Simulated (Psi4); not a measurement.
**C2H4 (SMILES [CH2][CH2]): UM06-2X/3ZaPa-NR (sweep point 2)**

Aim: the energy change on altering one bond length of C2H4 at UM06-2X/3ZaPa-NR (sweep point 2), from 2 runs. 

The calculation is run with Psi4 1.11.

### Step 1. The molecule

C2H4 has 6 atoms, charge 0, and is taken as a triplet. As SMILES, `[CH2][CH2]`. Geometry: relaxed at GFN2-xTB. This is one conformer, not always the lowest.

Bond lengths: C1–C2 1.417 Å, C1–H3 1.080 Å, C1–H4 1.080 Å, C2–H5 1.080 Å, C2–H6 1.081 Å. Angles: C1–C2–H5 122.0°, C1–C2–H6 121.9°, C2–C1–H3 122.0°, C2–C1–H4 121.9°, H5–C2–H6 116.1°, H3–C1–H4 116.1°.

### Step 2. A single-point energy at UM06-2X/3ZaPa-NR (sweep point 2)

File c2h4.inp:

```
memory 1600 mb

molecule m {
  0 3
  C     -0.163600    -0.682450    -0.099890
  C      0.165950     0.682780     0.091800
  H     -1.183560    -1.010810    -0.236620
  H      0.588590    -1.457930    -0.094630
  H      0.393070     1.338980    -0.735770
  H      0.199560     1.129430     1.075110
  symmetry c1
}

set globals {
  reference            uks
  puream               true
  scf_type             pk
  dft_radial_points    99
  dft_spherical_points 590
  maxiter              150
}

e_tot = energy("m06-2x/3ZaPa-NR")
print_variables()
```

Started as:

```bash
$ psi4 -n 1 c2h4.inp c2h4.out
```

c2h4.out:

```text
Psi4 1.11 release

   => Loading Basis Set <=

    Name: 3ZAPA-NR
    Role: ORBITAL
    Keyword: BASIS

         ---------------------------------------------------------
                                   SCF
                              UKS Reference
                        1 Threads,   1525 MiB Core
         ---------------------------------------------------------

  ==> Geometry <==

    Molecular point group: c1
    Full point group: C1

    Geometry (in Angstrom), charge = 0, multiplicity = 3:

       Center              X                  Y                   Z               Mass
    ------------   -----------------  -----------------  -----------------  -----------------
         C           -0.164521886937    -0.682579405976    -0.096717592902    12.000000000000
         C            0.165028113063     0.682650594024     0.094972407098    12.000000000000
         H           -1.184481886937    -1.010939405976    -0.233447592902     1.007825032230
         H            0.587668113063    -1.458059405976    -0.091457592902     1.007825032230
         H            0.392148113063     1.338850594024    -0.732597592902     1.007825032230
         H            0.198638113063     1.129300594024     1.078282407098     1.007825032230

  Running in c1 symmetry.

  Rotational constants: A =      4.97697  B =      0.82818  C =      0.82786 [cm^-1]
  Rotational constants: A = 149205.91666  B =  24828.33158  C =  24818.64255 [MHz]
  Nuclear repulsion =   32.308732825601645

  Charge       = 0
  Multiplicity = 3
  Electrons    = 16
  Nalpha       = 9
  Nbeta        = 7

  ==> Algorithm <==

  SCF Algorithm Type is PK.
  DIIS enabled.
  MOM disabled.
  Fractional occupation disabled.
  Guess Type is SAD.
  Energy threshold   = 1.00e-06
  Density threshold  = 1.00e-06
  Integral threshold = 1.00e-12

  ==> Primary Basis <==

  Basis Set: 3ZAPA-NR
    Blend: 3ZAPA-NR
    Number of shells: 58
    Number of basis functions: 150
    Number of Cartesian functions: 166
    Spherical Harmonics?: true
    Max angular momentum: 3

  ==> DFT Potential <==

   => LibXC <=

    Version 7.1.2

   => Composite Functional: M06-2X <=

    Deriv               =              1
    GGA                 =           TRUE
    Meta                =           TRUE

    Exchange Hybrid     =           TRUE
    MP2 Hybrid          =          FALSE

   => Exchange Functionals <=

    1.0000   XC_HYB_MGGA_X_M06_2X

   => Exact (HF) Exchange <=

    0.5400               HF

   => Correlation Functionals <=

    1.0000   XC_MGGA_C_M06_2X

   => LibXC Density Thresholds  <==

    XC_MGGA_C_M06_2X:  1.00E-12
    XC_HYB_MGGA_X_M06_2X:  1.00E-15

   => Molecular Quadrature <=

    Radial Scheme          =       TREUTLER
    Pruning Scheme         =           NONE
    Nuclear Scheme         =       TREUTLER

    Blocking Scheme        =         OCTREE
    BS radius alpha        =              1
    Pruning alpha          =              1
    Radial Points          =             99
    Spherical Points       =            590
    Total Points           =         338746
    Total Blocks           =           2468
    Max Points             =            256
    Max Functions          =            150
    Weights Tolerance      =       1.00E-15

  ==> Integral Setup <==

  Using integral reordering PK algorithm.
  Sizing the integral batches needed.
  Building batch lookup table.
   Calculation information:
      Number of atoms:                   6
      Number of AO shells:              58
      Number of primitives:            116
      Number of atomic orbitals:       166
      Number of basis functions:       150

      Integral cutoff                 1.00e-12
      Number of threads:                 1

	Batch   1 pq = [       0,   11325] index = [             0,64133475] size =     64133475
  Task number: 3
  Buffer size: 30375000
  Buffer per thread: 2
  We computed 1603204 shell quartets total.
  Whereas there are 1464616 unique shell quartets.
     9.46 percent of shell quartets recomputed by reordering.

  ==> DiskJK: Disk-Based J/K Matrices <==

    J tasked:                  Yes
    K tasked:                  Yes
    wK tasked:                  No
    Memory [MiB]:             1029
    Schwarz Cutoff:          1E-12

  Cached 3.2% of DFT collocation blocks in 0.117 [GiB].

  Minimum eigenvalue in the overlap matrix is 4.5633327264E-05.
  Reciprocal condition number of the overlap matrix is 3.7903871439E-06.
    Using symmetric orthogonalization.

  ==> Pre-Iterations <==

  SCF Guess: Superposition of Atomic Densities via on-the-fly atomic UHF (no occupation information).

   -------------------------
    Irrep   Nso     Nmo
   -------------------------
     A        150     150
   -------------------------
    Total     150     150
   -------------------------

  ==> Iterations <==

                        Total Energy        Delta E     RMS |[F,P]|

   @UKS iter SAD:   -77.81225482144964   -7.78123e+01   0.00000e+00
   @UKS iter   1:   -78.29375155137575   -4.81497e-01   3.76625e-03 DIIS/ADIIS
   @UKS iter   2:   -78.35444449809839   -6.06929e-02   3.05411e-03 DIIS/ADIIS
   @UKS iter   3:   -78.46538314645996   -1.10939e-01   1.91120e-04 DIIS/ADIIS
   @UKS iter   4:   -78.46645503766393   -1.07189e-03   5.79211e-05 DIIS
   @UKS iter   5:   -78.46656973645523   -1.14699e-04   1.56481e-05 DIIS
   @UKS iter   6:   -78.46657902254833   -9.28609e-06   4.19954e-06 DIIS
   @UKS iter   7:   -78.46657951766440   -4.95116e-07   9.36802e-07 DIIS
  Energy and wave function converged.

  ==> Post-Iterations <==

   Electrons on quadrature grid:
      Nalpha   =    9.0000000919 ; deviation = 9.190e-08
      Nbeta    =    7.0000001163 ; deviation = 1.163e-07
      Ntotal   =   16.0000002082 ; deviation = 2.082e-07

   @Spin Contamination Metric:   6.149602676E-03
   @S^2 Expected:                2.000000000E+00
   @S^2 Observed:                2.006149603E+00
   @S   Expected:                1.000000000E+00
   @S   Observed:                1.000000000E+00

    Orbital Energies [Eh]
    ---------------------

    Alpha Occupied:

       1A    -10.548664     2A    -10.548019     3A     -0.867922
       4A     -0.692732     5A     -0.514339     6A     -0.514131
       7A     -0.494970     8A     -0.267050     9A     -0.266631

    Alpha Virtual:

      10A     -0.002231    11A      0.010774    12A      0.016783
      13A      0.016813    14A      0.073673    15A      0.084845
      16A      0.084897    17A      0.089722    18A      0.115621
      19A      0.120961    20A      0.121019    21A      0.141480
      22A      0.180066    23A      0.212765    24A      0.228480
      25A      0.229026    26A      0.229271    27A      0.263994
      28A      0.288839    29A      0.289776    30A      0.333941
      31A      0.333991    32A      0.358273    33A      0.360489
      34A      0.360581    35A      0.382780    36A      0.394692
      37A      0.405197    38A      0.405233    39A      0.434879
      40A      0.434988    41A      0.442517    42A      0.444314
      43A      0.447644    44A      0.466411    45A      0.466630
      46A      0.493742    47A      0.513780    48A      0.553573
      49A      0.647129    50A      0.649161    51A      0.649394
      52A      0.779280    53A      0.791478    54A      0.837983
      55A      0.838186    56A      0.861503    57A      0.863748
      58A      0.894715    59A      0.894804    60A      0.970765
      61A      1.013189    62A      1.098071    63A      1.110922
      64A      1.111311    65A      1.150293    66A      1.213679
      67A      1.214102    68A      1.266466    69A      1.273656
      70A      1.333478    71A      1.333576    72A      1.379483
      73A      1.538287    74A      1.538773    75A      1.573415
      76A      1.583800    77A      1.633065    78A      1.660320
      79A      1.661081    80A      1.717946    81A      1.827544
      82A      1.989263    83A      2.520778    84A      2.520971
      85A      2.602165    86A      2.683741    87A      2.815108
      88A      2.815948    89A      2.831183    90A      2.913971
      91A      2.943341    92A      2.943562    93A      3.004028
      94A      3.027758    95A      3.087113    96A      3.087257
      97A      3.129544    98A      3.129915    99A      3.150951
     100A      3.205250   101A      3.258858   102A      3.309983
     103A      3.310058   104A      3.334478   105A      3.385604
     106A      3.426672   107A      3.470596   108A      3.484047
     109A      3.484461   110A      3.537295   111A      3.670686
     112A      3.671283   113A      3.718118   114A      3.779253
     115A      3.826972   116A      3.845788   117A      3.846153
     118A      3.925767   119A      3.925896   120A      4.048923
     121A      4.282682   122A      4.283274   123A      4.336910
     124A      4.398674   125A      4.468372   126A      4.468416
     127A      4.481588   128A      4.568950   129A      4.600623
     130A      4.600751   131A      4.638948   132A      4.748087
     133A      4.862023   134A      4.863184   135A      4.906844
     136A      4.999866   137A      5.072379   138A      5.155417
     139A      5.156160   140A      5.210980   141A      5.211604
     142A      5.575101   143A      5.788750   144A      5.811998
     145A      5.813028   146A      6.048368   147A      6.197445
     148A      6.197827   149A     11.694353   150A     12.829137

    Beta Occupied:

       1A    -10.542297     2A    -10.541601     3A     -0.814122
       4A     -0.646328     5A     -0.480954     6A     -0.480736
       7A     -0.471199

    Beta Virtual:

       8A     -0.029346     9A     -0.029018    10A      0.005353
      11A      0.024003    12A      0.033330    13A      0.033373
      14A      0.074961    15A      0.086355    16A      0.106352
      17A      0.106627    18A      0.106725    19A      0.121938
      20A      0.121973    21A      0.127989    22A      0.165594
      23A      0.178502    24A      0.215150    25A      0.221497
      26A      0.221644    27A      0.261111    28A      0.273761
      29A      0.284973    30A      0.324277    31A      0.324295
      32A      0.342766    33A      0.354783    34A      0.354879
      35A      0.371225    36A      0.371271    37A      0.373949
      38A      0.393872    39A      0.399164    40A      0.399235
      41A      0.407242    42A      0.414251    43A      0.428112
      44A      0.445412    45A      0.445460    46A      0.494099
      47A      0.497601    48A      0.515441    49A      0.614130
      50A      0.614345    51A      0.629042    52A      0.756187
      53A      0.773369    54A      0.825164    55A      0.825374
      56A      0.857047    57A      0.861187    58A      0.893036
      59A      0.893154    60A      0.962909    61A      0.988177
      62A      1.099026    63A      1.108260    64A      1.108645
      65A      1.125728    66A      1.204642    67A      1.205088
      68A      1.267311    69A      1.278205    70A      1.334293
      71A      1.334393    72A      1.388434    73A      1.540207
      74A      1.540780    75A      1.568040    76A      1.579425
      77A      1.645218    78A      1.653860    79A      1.654629
      80A      1.734550    81A      1.824754    82A      2.018455
      83A      2.533197    84A      2.533344    85A      2.603787
      86A      2.672855    87A      2.868734    88A      2.869412
      89A      2.890388    90A      2.957994    91A      2.991808
      92A      2.991972    93A      3.053907    94A      3.063176
      95A      3.132653    96A      3.132759    97A      3.174700
      98A      3.187745    99A      3.188359   100A      3.254440
     101A      3.349466   102A      3.350204   103A      3.360300
     104A      3.360445   105A      3.484009   106A      3.487192
     107A      3.500580   108A      3.532758   109A      3.533075
     110A      3.603806   111A      3.707829   112A      3.708713
     113A      3.729757   114A      3.822017   115A      3.859835
     116A      3.869356   117A      3.869973   118A      3.939053
     119A      3.939264   120A      4.062890   121A      4.314284
     122A      4.314887   123A      4.376171   124A      4.404735
     125A      4.468871   126A      4.468951   127A      4.482477
     128A      4.582340   129A      4.626913   130A      4.627146
     131A      4.704643   132A      4.787622   133A      4.913475
     134A      4.914457   135A      4.993741   136A      5.010458
     137A      5.119401   138A      5.193945   139A      5.194548
     140A      5.251157   141A      5.296242   142A      5.644940
     143A      5.856606   144A      5.880940   145A      5.882001
     146A      6.145913   147A      6.290781   148A      6.291196
     149A     11.708909   150A     12.861002

    Final Occupation by Irrep:
              A
    DOCC [     7 ]
    SOCC [     2 ]
    NA   [     9 ]
    NB   [     7 ]

  @UKS Final Energy:   -78.46657951766440

   => Energetics <=

    Nuclear Repulsion Energy =             32.3087328256016448
    One-Electron Energy =                -168.0066927597746371
    Two-Electron Energy =                  63.1239829214013852
    DFT Exchange-Correlation Energy =      -5.8926025048927881
    Empirical Dispersion Energy =           0.0000000000000000
    VV10 Nonlocal Energy =                  0.0000000000000000
    Total Energy =                        -78.4665795176643854

  UHF NO Occupations:
  HONO-2 :    7  A 1.9988915
  HONO-1 :    8  A 1.0000000
  HONO-0 :    9  A 1.0000000
  LUNO+0 :   10  A 0.0011085
  LUNO+1 :   11  A 0.0006326
  LUNO+2 :   12  A 0.0005806
  LUNO+3 :   13  A 0.0005802

Computation Completed

Properties will be evaluated at   0.000000,   0.000000,   0.000000 [a0]

Properties computed using the SCF density matrix

 Multipole Moments:

 ------------------------------------------------------------------------------------
     Multipole            Electronic (a.u.)      Nuclear  (a.u.)        Total (a.u.)
 ------------------------------------------------------------------------------------

 L = 1.  Multiply by 2.5417464519 to convert [e a0] to [Debye]
 Dipole X            :          0.0035702           -0.0056506           -0.0020805
 Dipole Y            :          0.0004318           -0.0007946           -0.0003628
 Dipole Z            :         -0.0131316            0.0194803            0.0063487
 Magnitude           :                                                    0.0066907

 ------------------------------------------------------------------------------------

	total time  =        116 seconds =       1.93 minutes

  Variable Map:
  ----------------------------------------------------------------------------
  "CURRENT ENERGY"              =>     -78.466579517664
  "CURRENT REFERENCE ENERGY"    =>     -78.466579517664
  "DD SOLVATION ENERGY"         =>       0.000000000000
  "DFT FUNCTIONAL TOTAL ENERGY" =>     -78.466579517664
  "DFT TOTAL ENERGY"            =>     -78.466579517664
  "DFT VV10 ENERGY"             =>       0.000000000000
  "DFT XC ENERGY"               =>      -5.892602504893
  "GRID ELECTRONS ALPHA"        =>       9.000000091899
  "GRID ELECTRONS BETA"         =>       7.000000116257
  "GRID ELECTRONS TOTAL"        =>      16.000000208157
  "NUCLEAR REPULSION ENERGY"    =>      32.308732825602
  "ONE-ELECTRON ENERGY"         =>    -168.006692759775
  "PCM POLARIZATION ENERGY"     =>       0.000000000000
  "PE ENERGY"                   =>       0.000000000000
  "SCF ITERATION ENERGY"        =>     -78.466579517664
  "SCF ITERATIONS"              =>       7.000000000000
  "SCF TOTAL ENERGY"            =>     -78.466579517664
  "TWO-ELECTRON ENERGY"         =>      63.123982921401
  "XC GRID RADIAL POINTS"       =>      99.000000000000
  "XC GRID SPHERICAL POINTS"    =>     590.000000000000
  "XC GRID TOTAL POINTS"        =>  338746.000000000000

  Array Variable Map:
  ----------------------------------------------------------------------------
  "CURRENT DIPOLE"              =>      -0.002080472414 ... 0.006348655531 1 by 3
  "SCF DIPOLE"                  =>      -0.002080472414 ... 0.006348655531 1 by 3
  "SCF TOTAL ENERGIES"          =>     -77.812254821450 ... -78.466579517664 1 by 8

    Psi4 run time: 0:01:55.85
```

Wall time 2 min (1 thread of Intel Xeon Platinum 8175M at 2.50GHz (Skylake/Cascade Lake), shared host); peak memory 1.3 GiB.

(Part 1 of 2 ends here.)
